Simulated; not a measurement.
# AlH3 (SMILES [AlH3]): levels of theory compared

Wanted: a comparison of 6 runs (wB97M-V/3-21G, UPBE/6-31G*, UMP2/3-21G, UMP2/6-31G*, CCSD(T)/3-21G, UCCSD(T)/6-31G*) of AlH3. 

The calculation is run with an electronic-structure code.

74 further runs of the same task are left out: 3 that didn't finish, 71 set aside as unsound or not needed.

## 1. Starting point

AlH3: 4 atoms, total charge 0, spin state singlet. SMILES: `[AlH3]`. The H3–Al1 distance was set to 1.982 Å, away from the relaxed value.

Bond lengths: Al1–H2 1.586 Å, Al1–H4 1.586 Å. Angles: H2–Al1–H4 120.0°.

## 2. A single-point energy at wB97M-V/3-21G (run 1)

The input, in.yaml:

```yaml
crystal:
  periodic: [false, false, false]
  atoms:
    - {symbol: Al, position_ang: [0.352327, 0.189501, -0.032650]}
    - {symbol: H, position_ang: [0.971827, 0.875201, 1.256050]}
    - {symbol: H, position_ang: [-1.340800, -0.832000, 0.105100]}
    - {symbol: H, position_ang: [1.088027, 0.320001, -1.431450]}
basis:
  gaussian:
    orbitals: 3-21G.json
accuracy: high
hamiltonian:
  xc: {name: wB97M-V}
```

The basis set 3-21G is read from a file made from the Basis Set Exchange's data (not shown).

On the command line:

```bash
$ dft run in.yaml --threads 1 --pin off --max-ram 2610MiB --events-out events.jsonl --progress --plain --runs-dir runs
```

Output:

```text
Warning: RAYON_NUM_THREADS=1 ignored (pool sized by the plan → 1); use --threads N
Functional definition: wB97M-V
  name "wB97M-V"
  parameter omega = 0.3/bohr
  parameter cx = 0.15
  parameter cx01 = 1.007
  parameter cx10 = 0.259
  parameter css00 = 0.443
  parameter css04 = -1.437
  parameter css10 = -4.535
  parameter css20 = -3.390
  parameter css43 = 4.278
  parameter cos00 = 1.000
  parameter cos10 = 1.358
  parameter cos20 = 2.924
  parameter cos21 = -8.812
  parameter cos60 = -1.390
  parameter cos61 = 9.142
  parameter b = 6.0
  parameter c = 0.01
  gx(w, u) = 1 - cx + cx01*u + cx10*w
  gss(w, u) = css00 + css04*u^4 + css10*w + css20*w^2 + css43*w^4*u^3
  gos(w, u) = cos00 + cos10*w + (cos20 + cos21*u)*w^2 + (cos60 + cos61*u)*w^6
  exchange = spin_sum(e_x_unif_sr(omega)*gx(b97_w, b97_u_x)) + cx*exact_x_sr(omega) + exact_x_lr(omega)
  correlation = spin_sum(e_c_pw_mod_same_spin*gss(b97_w, b97_u_same))
      + integral(e_c_pw_mod_opposite_spin*gos(b97_w_opposite, b97_u_opposite)) + vv10(b, c)
373 factors; integrals over basis functions are off by at most 2.5e-9 eV
165 factors; integrals over basis functions are off by at most 1.1e-9 eV
mean field evaluation 1: about -6606.1822 eV, gradient 6.9e0 eV
mean field evaluation 2: about -6606.4423 eV, gradient 1.7e0 eV
mean field evaluation 4: about -6606.4581 eV, gradient 4.3e-1 eV
mean field evaluation 8: about -6606.4572 eV, gradient 5.4e-3 eV
mean field evaluation 16: about -6606.4572 eV, gradient 1.0e-7 eV
mean field -6606.45718690 eV, -242.7828236011 hartree, gradient 9.7e-8 eV, S^2 0.000000; 0 other end points of the search recorded, 0 dependent functions left out
reference -6606.45719140 eV, -242.7828237663 hartree; 8, 8 occupied and 11, 11 virtual orbitals, 373 factors
Total energy: -6606.45719140 eV, -242.7828237663 hartree
```

It took 8.1 s on 1 thread of Arm Neoverse V2, shared host; peak memory 0.22 GiB.

## 3. The energy at UPBE/6-31G(d) (spherical functions) (run 2)

The input, job.yaml:

```yaml
crystal:
  periodic: [false, false, false]
  atoms:
    - symbol: Al
      position_ang: [0.352327, 0.189501, -0.032650]
    - symbol: H
      position_ang: [0.971827, 0.875201, 1.256050]
    - symbol: H
      position_ang: [-1.340800, -0.832000, 0.105100]
    - symbol: H
      position_ang: [1.088027, 0.320001, -1.431450]
basis:
  gaussian:
    orbitals: 6-31G_st_-spherical.json
magnetization:
  spin_polarized: true
  initial_magnetization: 0
hamiltonian:
  xc: pbe
accuracy: high
```

The basis set 6-31G* is read from a file made from the Basis Set Exchange's data (not shown).

On the command line:

```bash
$ dft run job.yaml --threads 1 --pin off --max-ram 2610MiB --events-out events.jsonl --progress --plain --runs-dir runs
```

Output:

```text
Warning: RAYON_NUM_THREADS=1 ignored (pool sized by the plan → 1); use --threads N
Functional definition: PBE
  name "PBE"
  parameter kappa = 0.804
  parameter beta = 0.06672455060314922
  exchange = pbe_x(kappa = kappa, mu = beta*pi^2/3)
  correlation = pbe_c(beta = beta)
453 factors; integrals over basis functions are off by at most 3.6e-9 eV
mean field evaluation 1: about -6638.9115 eV, gradient 8.8e0 eV
mean field evaluation 2: about -6639.3187 eV, gradient 5.3e0 eV
mean field evaluation 4: about -6639.6096 eV, gradient 2.3e-1 eV
mean field evaluation 8: about -6639.6078 eV, gradient 2.1e-3 eV
mean field -6639.60781758 eV, -244.0010868082 hartree, gradient 3.7e-8 eV, S^2 0.000000; 0 other end points of the search recorded, 0 dependent functions left out
reference -6639.60782144 eV, -244.0010869500 hartree; 8, 8 occupied and 16, 16 virtual orbitals, 453 factors
Total energy: -6639.60782144 eV, -244.0010869500 hartree
```

It took 1.2 s on 1 thread of Arm Neoverse V2, shared host; peak memory 0.11 GiB.

Runs 3 to 4 aren't shown in full; the table further down has their settings and results.

## 4. A single-point energy at CCSD(T)/3-21G (run 5)

The input, input.yaml:

```yaml
crystal:
  periodic: [false, false, false]
  atoms:
    - {symbol: Al, position_ang: [0.352327, 0.189501, -0.032650]}
    - {symbol: H, position_ang: [0.971827, 0.875201, 1.256050]}
    - {symbol: H, position_ang: [-1.340800, -0.832000, 0.105100]}
    - {symbol: H, position_ang: [1.088027, 0.320001, -1.431450]}
basis:
  gaussian: {orbitals: 3-21G.json}
correlation: {method: ccsd_t, frozen_orbitals: {Al: 5, H: 0}}
accuracy: high
scf: {omitted_lower_state_checks: [cluster_reference, increment]}
```

The basis set 3-21G is read from a file made from the Basis Set Exchange's data (not shown).

On the command line:

```bash
$ dft run input.yaml --threads 1 --pin off --max-ram 2610MiB --events-out events.jsonl --progress --plain --runs-dir runs
```

Output, shortened:

```text
Warning: RAYON_NUM_THREADS=1 ignored (pool sized by the plan → 1); use --threads N
Functional definition: HF
  name "HF"
[...]
373 factors; integrals over basis functions are off by at most 2.5e-9 eV
[...]
mean field -6592.22276346 eV, -242.2597181880 hartree, gradient 8.7e-9 eV, S^2 0.000000; 0 other end points of the search recorded, 0 dependent functions left out
5 core orbitals not correlated: weight in the atoms' cores, before any rotation towards them, 1.000 or more for the frozen orbitals, at most 0.000 for the correlated occupied ones
reference -6592.22276346 eV, -242.2597181880 hartree; 3, 3 occupied and 11, 11 virtual orbitals, 373 factors
second order -1.21133964 eV of doubles, -0.00000000 eV of singles
cycle   1  -1.55371047 eV  change   -3.4e-1 eV  update   5.6e-2
[...]
cycle  19  -1.76164402 eV  change   1.7e-10 eV  update  3.9e-10
perturbative correction -0.02196805 eV, -0.0008073109 hartree
Total energy: -6594.00637552 eV, -242.3252647224 hartree
Checks for a lower state left out: cluster_reference, increment
```

Run time: 0.1 s. Hardware: 1 thread of Arm Neoverse V2, shared host.

## 5. The energy at UCCSD(T)/6-31G(d) (spherical functions) (run 6)

job.yaml: that of step 3 with these lines changed.

```diff
@@ -14,7 +14,10 @@
     orbitals: 6-31G_st_-spherical.json
+total_charge: 0
 magnetization:
   spin_polarized: true
-  initial_magnetization: 0
-hamiltonian:
-  xc: pbe
+correlation:
+  method: ccsd_t
+  frozen_orbitals: {Al: 5, H: 0}
 accuracy: high
+scf:
+  omitted_lower_state_checks: [cluster_reference, increment]
```

The basis set 6-31G* is read from a file made from the Basis Set Exchange's data (not shown).

On the command line:

```bash
$ dft run job.yaml --threads 1 --pin off --max-ram 2610MiB --events-out events.jsonl --progress --plain --runs-dir runs
```

Output, shortened:

```text
Warning: RAYON_NUM_THREADS=1 ignored (pool sized by the plan → 1); use --threads N
[... 2 set-up lines as earlier in the session ...]
[...]
453 factors; integrals over basis functions are off by at most 3.6e-9 eV
[...]
mean field -6628.38115111 eV, -243.5885144250 hartree, gradient 4.0e-8 eV, S^2 0.000000; 0 other end points of the search recorded, 0 dependent functions left out
5 core orbitals not correlated: weight in the atoms' cores, before any rotation towards them, 1.000 or more for the frozen orbitals, at most 0.000 for the correlated occupied ones
reference -6628.38115111 eV, -243.5885144250 hartree; 3, 3 occupied and 16, 16 virtual orbitals, 453 factors
second order -1.48850221 eV of doubles, -0.00000000 eV of singles
cycle   1  -1.86522005 eV  change   -3.8e-1 eV  update   5.7e-2
[...]
cycle  20  -2.07413246 eV  change  -9.9e-11 eV  update  3.4e-10
perturbative correction -0.03267956 eV, -0.0012009518 hartree
Total energy: -6630.48796313 eV, -243.6659383389 hartree
Checks for a lower state left out: cluster_reference, increment
```

Run time: 0.24 s. Hardware: 1 thread of Arm Neoverse V2, shared host.

## 6. The series

```
run                                  level  frozen core orbitals  energy (Eh)  wall time
  1                          wB97M-V/3-21G                     –  -242.782824      8.1 s
  2      UPBE/6-31G* (spherical functions)                     –  -244.001087      1.2 s
  3                             UMP2/3-21G                     5  -242.304234     0.08 s
  4      UMP2/6-31G* (spherical functions)                     5  -243.643216     0.14 s
  5                          CCSD(T)/3-21G                     5  -242.325265      0.1 s
  6  UCCSD(T)/6-31G* (spherical functions)                     5  -243.665938     0.24 s
```

## 7. Results

| quantity | value |
| --- | --- |
| run 6: total energy | -243.66594 Eh |
| run 6: correlation energy (5 core orbitals frozen) | -77.4 mEh |
| run 6: (T) correction | -1.20 mEh |
| run 6: T1 diagnostic | 0.016 |

**Reading.** Totals of different functionals can't be ranked against each other. All runs together took 9.9 s, the longest 8.1 s.
